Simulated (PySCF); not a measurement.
**One shape, several levels: C4H10S (isobutyl mercaptan)**

Aim: a comparison of 6 runs (HF/STO-3G, B3LYP/6-31G*, B3LYP/aug-cc-pVDZ, MP2/cc-pVDZ, CCSD/def2-SVP) of C4H10S (isobutyl mercaptan). The job is set up through a Python script.

The calculation is run with PySCF 2.14.0.

**1. The structure to begin with**

C4H10S has 15 atoms, charge 0, and is taken as a singlet. SMILES: `CC(C)CS`. The shape is that of a PBE0-D4/def2-TZVP optimisation. This is one conformer, not always the lowest.

Bond lengths: C1–C2 1.522 Å, C2–C3 1.522 Å, C2–C4 1.524 Å, C4–S5 1.818 Å, C1–H6 1.092 Å, C1–H7 1.095 Å, C1–H8 1.092 Å, C2–H9 1.097 Å, C3–H10 1.093 Å, C3–H11 1.095 Å, C3–H12 1.092 Å, C4–H13 1.091 Å, C4–H14 1.094 Å, S5–H15 1.341 Å. Some angles: C1–C2–C3 110.9°, C1–C2–C4 112.1°, C3–C2–C4 109.4°, C2–C4–S5 110.7°, C1–C2–H9 108.5°, C3–C2–H9 108.3°, C4–C2–H9 107.6°, C2–C1–H6 112.0°, C2–C1–H7 110.5°, C2–C1–H8 110.7°.

**2. Energy and forces at HF/STO-3G (run 1)**

The input, geometry.xyz:

```xyz
15

C     -1.056000    -0.674500     0.878000
C      0.232300    -0.022700     0.397700
C      1.263900    -1.075300     0.015900
C     -0.002200     0.908500    -0.785200
S     -1.078400     2.294700    -0.308900
H     -1.799000     0.064600     1.183900
H     -1.499300    -1.281100     0.081800
H     -0.862800    -1.330600     1.729900
H      0.643000     0.580300     1.217100
H      2.207500    -0.619700    -0.294600
H      0.900500    -1.693400    -0.811100
H      1.472000    -1.739200     0.858200
H      0.951100     1.311200    -1.132100
H     -0.465300     0.354500    -1.606500
H     -0.981000     2.972600    -1.462400
```

The input, calc.py:

```python
# CC(C)CS
import pyscf.grad
from pyscf import gto, scf

mol = gto.Mole()
mol.atom = 'geometry.xyz'
mol.basis = 'sto-3g'
mol.verbose = 4
mol.max_memory = 1860
mol.build()

calc0 = scf.RHF(mol)
calc0.conv_tol = 1e-10
calc0.kernel()
if not calc0.converged:
    calc0 = calc0.newton().run(calc0.mo_coeff, calc0.mo_occ)

etot = calc0.e_tot
print('E = %.10f Eh' % etot)
grad = calc0.Gradients().kernel()
dip = calc0.dip_moment()
pop, q = calc0.mulliken_pop()
```

Started as:

```sh
OMP_NUM_THREADS=1 python calc.py
```

Log:

```text
PySCF version 2.14.0

[... 67 lines left out ...]
converged SCF energy = -548.632856796909
[... 12 lines left out ...]
Dipole moment(X, Y, Z, Debye):  0.57170, -0.34670, -0.72682
[... 55 lines left out ...]
charge of   14H =     -0.04533
```

Run time: 5.7 s. Hardware: 1 thread of Intel Xeon at 2.70GHz, shared host; peak memory 0.12 GiB.

**3. Energy and forces at B3LYP/6-31G(d) (spherical functions) (run 2)**

geometry.xyz is that of step 2.

The input, run.py:

```python
# CC(C)CS
from pyscf import gto, dft

mol = gto.Mole()
mol.atom = 'geometry.xyz'
mol.max_memory = 1860
mol.verbose = 4
mol.spin = 0
mol.basis = '6-31g*'
mol.build()

calc0 = dft.RKS(mol)
calc0.xc = 'b3lyp'
calc0.conv_tol = 1e-10
calc0.grids.level = 5
calc0.kernel()
if not calc0.converged:
    calc0 = calc0.newton().run(calc0.mo_coeff, calc0.mo_occ)

e_tot = calc0.e_tot
print(f'total energy: {e_tot:.8f} hartree')
grad = calc0.nuc_grad_method().kernel()
calc0.analyze()
```

Started as:

```sh
OMP_NUM_THREADS=1 python run.py
```

Log:

```text
PySCF version 2.14.0

[... 109 lines left out ...]
MO #4   energy= -10.1695682387574  occ= 2
[... 17 lines left out ...]
MO #22  energy= -0.335438797556562 occ= 2
[... 17 lines left out ...]
MO #40  energy= 0.363288520484022  occ= 0
[... 17 lines left out ...]
MO #58  energy= 0.869614749225064  occ= 0
[... 17 lines left out ...]
MO #76  energy= 1.6727737170662    occ= 0
[... 17 lines left out ...]
MO #94  energy= 2.71884981840307   occ= 0
[... 112 lines left out ...]
Dipole moment(X, Y, Z, Debye):  1.04352, -0.91255, -0.96813
```

It took 66 s on 1 thread of Intel Xeon at 2.70GHz, shared host; peak memory 0.97 GiB.

Run 3 isn't shown in full; the table further down has it.

**4. Energy and gradient at B3LYP/aug-cc-pVDZ (run 4)**

The input, run.py:

```python
# CC(C)CS
import pyscf.grad
from pyscf import gto, dft

mol = gto.M(
    atom='''
C       -1.056000      -0.674500       0.878000
C        0.232300      -0.022700       0.397700
C        1.263900      -1.075300       0.015900
C       -0.002200       0.908500      -0.785200
S       -1.078400       2.294700      -0.308900
H       -1.799000       0.064600       1.183900
H       -1.499300      -1.281100       0.081800
H       -0.862800      -1.330600       1.729900
H        0.643000       0.580300       1.217100
H        2.207500      -0.619700      -0.294600
H        0.900500      -1.693400      -0.811100
H        1.472000      -1.739200       0.858200
H        0.951100       1.311200      -1.132100
H       -0.465300       0.354500      -1.606500
H       -0.981000       2.972600      -1.462400
''',
    verbose=3,
    max_memory=1860,
    spin=0,
    basis='aug-cc-pvdz',
)

calc0 = dft.RKS(mol)
calc0.xc = 'b3lyp'
calc0.conv_tol = 1e-10
calc0.grids.level = 5
calc0.kernel()
if not calc0.converged:
    calc0 = calc0.newton().run(calc0.mo_coeff, calc0.mo_occ)

etot = calc0.e_tot
print('Final energy', etot)
grad = calc0.Gradients().kernel()
dip = calc0.dip_moment()
pop, q = calc0.mulliken_pop()
```

Started as:

```sh
OMP_NUM_THREADS=1 python run.py
```

Log:

```text
converged SCF energy = -556.67825571801
Final energy -556.6782557180103
[... 8 lines left out ...]
Dipole moment(X, Y, Z, Debye):  1.00424, -0.94389, -0.77810
[... 225 lines left out ...]
charge of   14H =     -0.04162
```

It took 7.1 min on 1 thread of Intel Xeon at 2.70GHz, shared host; peak memory 1.8 GiB.

Run 5 isn't shown in full; the table further down has it.

**5. The energy at CCSD/def2-SVP (run 6)**

The input, input.py:

```python
from pyscf import gto, cc

molecule = gto.M(
    atom='''
C     -1.995551    -1.274620     1.659180
C      0.438983    -0.042897     0.751544
C      2.388425    -2.032023     0.030047
C     -0.004157     1.716816    -1.483813
S     -2.037881     4.336355    -0.583736
H     -3.399617     0.122076     2.237247
H     -2.833266    -2.420928     0.154580
H     -1.630456    -2.514470     3.269037
H      1.215094     1.096608     2.299986
H      4.171570    -1.171063    -0.556713
H      1.701698    -3.200062    -1.532757
H      2.781677    -3.286612     1.621763
H      1.797319     2.477809    -2.139359
H     -0.879290     0.669908    -3.035845
H     -1.853821     5.617400    -2.763535
''',
    charge=0,
    basis='def2-svp',
    unit='bohr',
    max_memory=1860,
    verbose=4,
)

mf = molecule.RHF()
mf.conv_tol = 1e-10
mf.kernel()
if not mf.converged:
    mf = mf.newton().run(mf.mo_coeff, mf.mo_occ)

mycc = cc.CCSD(mf, frozen=9)
mycc.kernel()
energy = mycc.e_tot
print('E(%s) = %.9f' % ('CCSD', energy))
mf.analyze()
```

Started as:

```sh
OMP_NUM_THREADS=1 python input.py
```

Log:

```text
PySCF version 2.14.0

[... 116 lines left out ...]
MO #9   energy= -6.62525805112222  occ= 2
[... 22 lines left out ...]
MO #32  energy= 0.256293507129287  occ= 0
[... 22 lines left out ...]
MO #55  energy= 0.897673053680039  occ= 0
[... 22 lines left out ...]
MO #78  energy= 1.57138504963994   occ= 0
[... 22 lines left out ...]
MO #101 energy= 2.31210568582512   occ= 0
[... 22 lines left out ...]
MO #124 energy= 3.45880538483066   occ= 0
[... 142 lines left out ...]
Dipole moment(X, Y, Z, Debye):  0.99620, -0.81458, -0.97213
```

It took 79 s on 1 thread of Intel Xeon at 2.70GHz, shared host; peak memory 1.6 GiB.

**6. The series**

| run | level | integration grid | Cartesian functions | energy (Eh) | dipole moment (D) of the reference | HOMO energy (eV) | LUMO energy (eV) | wall time |
| --- | --- | --- | --- | --- | --- | --- | --- | --- |
| 1 | HF/STO-3G | – | no | -548.632857 | 0.99 | -6.93 | 12.45 | 5.7 s |
| 2 | B3LYP/6-31G* (spherical functions) | 5 | no | -556.633529 | 1.69 | -6.29 | 0.87 | 66 s |
| 3 | B3LYP/6-31G* (Cartesian functions) | 5 | yes | -556.639166 | 1.69 | -6.29 | 0.87 | 66 s |
| 4 | B3LYP/aug-cc-pVDZ | 5 | no | -556.678256 | 1.58 | -6.48 | -0.44 | 7.1 min |
| 5 | MP2/cc-pVDZ | – | no | -555.556676 | 1.63 | -9.49 | 4.31 | 88 s |
| 6 | CCSD/def2-SVP | – | no | -555.375906 | 1.61 | -9.49 | 4.26 | 79 s |

**7. Results**

| quantity | value |
| --- | --- |
| run 6: total energy | -555.37591 Eh |
| run 6: dipole moment (Hartree–Fock density) | 1.61 D |
| run 6: HOMO energy (Hartree–Fock orbitals) | -9.49 eV |
| run 6: LUMO energy (Hartree–Fock orbitals) | 4.26 eV |
| run 6: HOMO–LUMO gap (Hartree–Fock orbitals) | 13.75 eV |
| run 6: correlation energy (9 core orbitals frozen) | -788.2 mEh |
| run 6: T1 diagnostic | 0.007 |

In words: Over runs 1, 2, 3, 4 the dipole moment (its size) runs from 0.99 D (HF/STO-3G) to 1.69 D (B3LYP/6-31G*). The two ends differ in method and basis. Over runs 1, 2, 3, 4 the HOMO–LUMO gap runs from 6.04 eV (B3LYP/aug-cc-pVDZ) to 19.38 eV (HF/STO-3G). In run 1 the basis is minimal, so the values are rough. All runs together took 12 min, the longest 7.1 min.
